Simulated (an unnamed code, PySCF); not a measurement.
Cohesive energy (eV/atom) of 25 elemental solids other than molecular ones, computed with PBE (unnamed code, PySCF; the runs differ in potentials, basis or settings) and with HSE06 (plane waves, PAW; the unnamed code). The set holds measured phases with no doubt noted on the run or the magnetic state but for the caveats below. 23 more of the class have both values but aren't in it, for one of these reasons: built or high-temperature cells, doubts on the run or the magnetic state, unlike cells, values of zero, layered or molecular crystals. Solids without a value at one level (not run, failed, or a magnetic order lost), or held back for tests, aren't counted.

All rows, in order of the shift (worked out from unrounded values):

```
solid                        PBE  HSE06  shift (eV/atom)
--------------------------  ----  -----  ---------------
fcc Cu                      3.52   3.08            -0.44
hcp Lu                      4.17   4.00            -0.17
fcc Pb                      2.95   2.79            -0.16
fcc Ag                      2.53   2.38            -0.15
fcc Au                      3.05   2.92            -0.13
bcc Ba                      1.88   1.77            -0.12
fcc Ca                      1.91   1.81            -0.10
diamond                     7.72   7.64            -0.08
bcc Li                      1.61   1.55            -0.05
fcc Sr                      1.61   1.57            -0.05
bcc Na                      1.08   1.04            -0.04
hcp Tl                      2.01   1.97            -0.04
hcp Be                      3.73   3.70            -0.04
bcc K                       0.87   0.84            -0.03
bcc Rb                      0.77   0.75            -0.03
bcc Cs                      0.71   0.69            -0.03
fcc Al                      3.43   3.42            -0.01
grey tin (α-Sn)             3.17   3.16            -0.01
diamond-structure Ge        3.73   3.72            -0.01
body-centred tetragonal In  2.32   2.32             0.00
α-phase Ga                  2.63   2.64            +0.02
hcp Mg                      1.50   1.52            +0.02
hcp Zn                      1.11   1.18            +0.07
diamond-structure Si        4.49   4.58            +0.09
hcp Cd                      0.75   0.87            +0.13
```

The shift from PBE to HSE06 has a median of -0.04 eV/atom, and eight in ten lie between -0.15 eV/atom and +0.05 eV/atom; HSE06 is the larger in 6 of 25. Each level is at its own cell, so the shift holds the change of volume too. Where the two levels were run with different codes, potentials or basis sets, it also holds that difference, which can be as large as the smaller shifts, so their size and sign aren't safely the functional's own.

The unnamed code's runs of these crystals have no spin polarisation.

Spin–orbit coupling is left out, also for the solids with elements from indium on (body-centred tetragonal In, bcc Ba, grey tin (α-Sn), hcp Tl, bcc Cs, fcc Pb, hcp Lu, fcc Au); its size isn't shown.

Free atoms are spin-polarised, in the lowest state found; at levels without +SOC their spin–orbit coupling is left out. The solid named is at each level's own relaxed cell; a reference phase can be a single point on another level's cell. Caveats: the cell is over a tenth larger than the published one (another phase or state, or a fault of the published cell, is possible) (PBE: hcp Tl). The unnamed code's density-functional and Hartree–Fock values are scalar-relativistic unless marked +SOC, with PAW data made under PBE.
